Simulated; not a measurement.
Input (B2PLYP/def2-TZVPD):

Input:
```yaml
crystal:
  periodic: [false, false, false]
  atoms:
    - {symbol: C, position_ang: [-0.62771000, 0.13746760, -0.11720572]}
    - {symbol: C, position_ang: [0.57033210, -0.02366363, 0.31751486]}
    - {symbol: H, position_ang: [-1.11372761, -0.16846940, -1.06751401]}
    - {symbol: H, position_ang: [1.45799498, -0.51435441, -0.13434084]}
basis:
  gaussian:
    orbitals: def2-TZVPD
hamiltonian:
  xc: {name: B2PLYP}
total_charge: -1
magnetization: {spin_polarized: true, initial_magnetization: 1}
correlation: {electrons: outside_noble_gas}
```

Output:

```
WARN dft: RAYON_NUM_THREADS=1 ignored (pool sized by the plan → 1); use --threads N
Functional definition: B2PLYP
integrals: 0.04 GiB planned
611 factors; integrals over basis functions are off by at most 1.1e-3 eV
mean field: 0.27 GiB planned
mean field evaluation 1: about -2097.8951 eV, gradient 9.3e0 eV
mean field evaluation 2: about -2097.8959 eV, gradient 9.3e0 eV
mean field evaluation 4: about -2098.4832 eV, gradient 1.6e0 eV
mean field evaluation 8: about -2098.5048 eV, gradient 9.1e-2 eV
mean field evaluation 16: about -2098.5050 eV, gradient 5.1e-5 eV
mean field -2098.50495787 eV, -77.1186347840 hartree, gradient 4.5e-6 eV, S^2 0.767032; 0 other end points of the search recorded, 0 dependent functions left out
2 core orbitals not correlated
reference -2098.50509075 eV, -77.1186396673 hartree; 6, 5 occupied and 84, 85 virtual orbitals, 611 factors
second order -11.01141781 eV of doubles, -0.00000000 eV of singles
Total energy: -2101.47817356 eV, -77.2278984453 hartree
```
